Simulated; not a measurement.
# How the Voigt–Reuss–Hill shear modulus of fcc Pd moves with the method

No measured value is used here.

```json
[
 {"level (code)": "LDA", "value (GPa)": "55.7", "cell (Å³/atom)": "14.15"},
 {"level (code)": "PBE", "value (GPa)": "41.6", "cell (Å³/atom)": "15.33"},
 {"level (code)": "PBEsol", "value (GPa)": "51.2", "cell (Å³/atom)": "14.55"},
 {"level (code)": "r²SCAN", "value (GPa)": "39.5", "cell (Å³/atom)": "14.93"}
]
```

Each level is taken at its own relaxed cell, without spin polarisation. Pd is close to ferromagnetism, and semilocal functionals, meta-GGAs above all, can favour a magnetic state that was not tried here. Cutoffs differ between the levels. The program's density-functional and Hartree–Fock values are scalar-relativistic unless marked +SOC, with PAW data made under PBE.

The program is a quantum-chemistry and plane-wave code.
